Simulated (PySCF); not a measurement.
A molecule has these computed properties:

| Quantity | Value |
|---|---|
| orbital gap (ωB97X/def2-TZVPD, PySCF; gas phase, geometry PBE0-D3(BJ)/def2-TZVP) | 9.92 eV |
| dipole moment (ωB97X/def2-TZVPD, PySCF; gas phase, geometry PBE0-D3(BJ)/def2-TZVP) | 0.00 D |
| highest occupied level (ωB97X/def2-TZVPD, PySCF; gas phase, geometry PBE0-D3(BJ)/def2-TZVP) | -9.96 eV |
| dipole moment (B3LYP/def2-TZVPD, PySCF; gas phase, geometry B3LYP-D3(BJ)/def2-TZVP) | 0.00 D |
| highest occupied level (PBE0/def2-TZVPD, PySCF; gas phase, geometry PBE0-D3(BJ)/def2-TZVP) | -7.85 eV |
| dipole moment (PBE0/def2-TZVPD, PySCF; gas phase, geometry PBE0-D3(BJ)/def2-TZVP) | 0.00 D |
| mean static polarisability (ωB97X/def2-TZVPD, PySCF; gas phase, geometry PBE0-D3(BJ)/def2-TZVP) | 55.6 bohr³ |
| mean static polarisability (PBE0/def2-TZVPD, PySCF; gas phase, geometry PBE0-D3(BJ)/def2-TZVP) | 55.0 bohr³ |
| highest occupied level (B3LYP/def2-TZVPD, PySCF; gas phase, geometry B3LYP-D3(BJ)/def2-TZVP) | -7.61 eV |

### Question
Identify it.
A. GeS (SMILES [S]=[Ge])
B. O2S (SMILES O=S=O)
C. HS (SMILES [SH], multiplicity 2)
D. CS2 (SMILES S=C=S)

### Answer
D, CS2 (SMILES S=C=S). The others differ: GeS (SMILES [S]=[Ge]) has dipole moment 2.27 D (PBE0/def2-TZVPD, PySCF; gas phase, geometry B3LYP-D3(BJ)/def2-TZVP) and dipole moment 2.25 D (B3LYP/def2-TZVPD, PySCF); O2S (SMILES O=S=O) has dipole moment 1.67 D (PBE0/def2-TZVPD, PySCF; gas phase, geometry B3LYP-D3(BJ)/def2-TZVP) and mean static polarisability 25.3 bohr³ (PBE0/def2-TZVPD, PySCF; gas phase, geometry B3LYP-D3(BJ)/def2-TZVP); HS (SMILES [SH], multiplicity 2) has dipole moment 0.82 D (ωB97X/def2-TZVPD, PySCF; gas phase, geometry B3LYP-D3(BJ)/def2-TZVPD) and dipole moment 0.75 D (B3LYP/def2-TZVPD, PySCF; gas phase, geometry B3LYP-D3(BJ)/def2-TZVPD).
